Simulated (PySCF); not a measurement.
Calculation: PBE-D3(BJ)/def2-TZVP // PBE0-D4/def2-TZVP (PySCF). Gas-phase values, no solvent. Excitations are Tamm–Dancoff values on a coarser integration grid. The basis has no diffuse functions, so Rydberg states are missing or too high.

Reference species (SMILES): `ClB(C)Cl` (neutral, multiplicity 1).

```yaml
S1 oscillator strength: 0.000
S1 excitation (TDA): 5.41 eV
```

Changed species: `ClB(Cl)Cl` (0 of 3 Cl replaced by CH3; the reference has 1 of 3 Cl replaced by CH3).

Task: What does the change do to the S1 oscillator strength and S1 excitation (TDA)?

Result: the S1 oscillator strength hardly moves; the S1 excitation (TDA) falls by 0.29 eV, to 5.12 eV.
